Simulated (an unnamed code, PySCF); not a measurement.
System: C2H7Si (charge 0, doublet). It need not be the lowest isomer of its formula. 
Structure (B3LYP-D3(BJ)/def2-TZVP (unnamed code) minimum search):
```xyz
10

C     -1.5860     0.4710     0.5484
C     -0.7062     0.1590    -0.5942
Si     1.0434    -0.2874     0.0101
H     -2.0984    -0.3170     1.0820
H     -1.6067     1.4642     0.9743
H     -0.6042     1.0075    -1.2773
H     -1.0735    -0.6927    -1.1744
H      0.9766    -1.4680     0.9029
H      1.6172     0.8527     0.7625
H      1.9344    -0.6028    -1.1370
```
Charge 0, spin multiplicity 2.


Wanted: enthalpy of formation at 298 K (from the atomisation energy, B3LYP-D3(BJ)/def2-TZVP harmonic zero-point and thermal terms from PySCF, and the atoms' enthalpies of formation in the G2/97 table, which holds older values for B and Si; no spin-orbit terms, and no core term in the frozen-core levels), in kcal/mol. Correlated levels leave the core frozen unless marked. UHF or UKS for open shells. Spin-orbit coupling is left out. Non-relativistic. The coupled-cluster limit lacks core correlation, which all-electron functionals hold. CBS(X,Y): correlation extrapolated as X^-3; Hartree-Fock from the larger set.

```
level                                                program  enthalpy of formation at 298 K (kcal/mol)  minus last row
--------------------------------------------  --------------  -----------------------------------------  --------------
HF/aug-cc-pV(Q+d)Z                                   unnamed                                      221.2           183.7
BLYP-D3(BJ)/def2-TZVPD                       unnamed + dftd3                                       41.7             4.2
revPBE-D4/def2-TZVPD                         unnamed + dftd4                                       44.8             7.3
r2SCAN-D3(BJ)/def2-TZVPD                     unnamed + dftd3                                       32.8            -4.7
PBE0/STO-3G                                          unnamed                                     -176.2          -213.7
BHLYP/def2-TZVPD                                     unnamed                                       51.0            13.5
r2SCANh/def2-TZVPD                                   unnamed                                       36.0            -1.5
CAM-B3LYP/def2-TZVPD                                 unnamed                                       35.2            -2.3
wB97M-V/def2-TZVPD                                   unnamed                                       36.5            -1.0
B2GP-PLYP/def2-TZVPD                                 unnamed                                       49.5            12.0
MP2/STO-3G                                           unnamed                                      -35.4           -72.9
MP2/cc-pV(T+d)Z                                      unnamed                                       56.9            19.4
MP2/cc-pV(Q+d)Z                                      unnamed                                       45.4             7.9
MP2/CBS(aug-cc-pV(T+d)Z,aug-cc-pV(Q+d)Z)             unnamed                                       38.1             0.6
SCS-MP2/STO-3G                                       unnamed                                      -42.2           -79.7
SCS-MP2/cc-pV(Q+d)Z                                  unnamed                                       40.0             2.5
CCSD(T)/STO-3G                                       unnamed                                      -51.4           -88.9
CCSD(T)/6-31G                                        unnamed                                      163.9           126.4
CCSD(T)/aug-cc-pV(Q+d)Z                              unnamed                                       42.9             5.4
CCSD(T)/CBS(cc-pV(T+d)Z,cc-pV(Q+d)Z)                 unnamed                                       37.2            -0.3
CCSD(T)/CBS(aug-cc-pV(T+d)Z,aug-cc-pV(Q+d)Z)         unnamed                                       37.5             0.0
```
